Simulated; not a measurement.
Input file:

```yaml
crystal:
  periodic: [false, false, false]
  atoms:
    - {symbol: H, position_ang: [-2.598425, 0.000000, -0.000001]}
    - {symbol: H, position_ang: [-1.853425, 0.000000, -0.000001]}
    - {symbol: Ge, position_ang: [0.040575, 0.000000, 0.000000]}
    - {symbol: H, position_ang: [0.509243, -1.465915, 0.000000]}
    - {symbol: H, position_ang: [0.509243, 0.732957, -1.269519]}
    - {symbol: H, position_ang: [0.509243, 0.732957, 1.269520]}
basis:
  gaussian: {orbitals: "6-31G*"}
magnetization: {spin_polarized: true, initial_magnetization: 1}
correlation: {method: ccsd_t, electrons: outside_noble_gas}
scf: {lower_state_search: full}
output: {forces: true}
```

```sh
$ dft run in.yaml --threads 1 --pin off --events-out ev --progress --plain --max-ram 2393MiB
```

Output:

```
470 factors; integrals over basis functions are off by at most 9.4e-4 eV
mean field evaluation 1: about -56540.9834 eV, gradient 7.3e0 eV
mean field evaluation 2: about -56540.9983 eV, gradient 7.3e0 eV
mean field evaluation 4: about -56541.6214 eV, gradient 1.3e0 eV
mean field evaluation 8: about -56541.6345 eV, gradient 1.2e-3 eV
mean field evaluation 16: about -56541.6013 eV, gradient 1.3e0 eV
mean field evaluation 32: about -56541.6345 eV, gradient 1.0e-3 eV
mean field -56541.63447526 eV, -2077.8667416693 hartree, gradient 2.7e-6 eV, S^2 0.763775; 3 other end points of the search recorded, 0 dependent functions left out
14 core orbitals not correlated: weight in the atoms' cores, before any rotation towards them, 1.000 or more for the frozen orbitals, at most 0.000 for the correlated occupied ones
reference -56541.63447526 eV, -2077.8667416693 hartree; 5, 4 occupied and 26, 27 virtual orbitals, 470 factors
second order -2.44857892 eV of doubles, -0.00000000 eV of singles
cycle   1  -2.98925862 eV  change   -5.4e-1 eV  update   6.1e-2
cycle   2  -3.24441103 eV  change   -2.6e-1 eV  update   2.6e-2
cycle   3  -3.25364810 eV  change   -9.2e-3 eV  update   6.3e-3
cycle   4  -3.25414115 eV  change   -4.9e-4 eV  update   1.7e-3
cycle   5  -3.25402181 eV  change    1.2e-4 eV  update   6.5e-4
cycle   6  -3.25401165 eV  change    1.0e-5 eV  update   2.3e-4
cycle   7  -3.25414456 eV  change   -1.3e-4 eV  update   8.1e-5
cycle   8  -3.25413198 eV  change    1.3e-5 eV  update   2.7e-5
cycle   9  -3.25411101 eV  change    2.1e-5 eV  update   7.9e-6
cycle  10  -3.25411416 eV  change   -3.2e-6 eV  update   2.1e-6
perturbative correction -0.05944743 eV, -0.0021846528 hartree
the calculation of the forces begins
mean field evaluation 64: about -56541.6345 eV, gradient 2.7e-6 eV
Total energy: -56544.94803685 eV, -2077.9885128118 hartree
Atom 0 at    -2.598425     0.000000    -0.000001 Å, force    -1.813326     0.000000    -0.000001 eV/Å
Atom 1 at    -1.853425     0.000000    -0.000001 Å, force    -0.000375    -0.000000     0.000000 eV/Å
Atom 2 at     0.040575     0.000000     0.000000 Å, force     1.326010    -0.000006     0.000000 eV/Å
Atom 3 at     0.509243    -1.465915     0.000000 Å, force     0.162562    -0.321176     0.000000 eV/Å
Atom 4 at     0.509243     0.732957    -1.269519 Å, force     0.162564     0.160591    -0.278151 eV/Å
Atom 5 at     0.509243     0.732957     1.269520 Å, force     0.162564     0.160591     0.278151 eV/Å
Dipole moment:    -0.063640     0.000000    -0.000000 e Å
```

Forces (eV/Å):
```
H   -1.813  0.000  0.000
H    0.000  0.000  0.000
Ge   1.326  0.000  0.000
H    0.163 -0.321  0.000
H    0.163  0.161 -0.278
H    0.163  0.161  0.278
```

Ran on 1 thread of Intel Xeon Platinum 8259CL, shared host: 3 s wall, 0.19 GiB peak host memory.
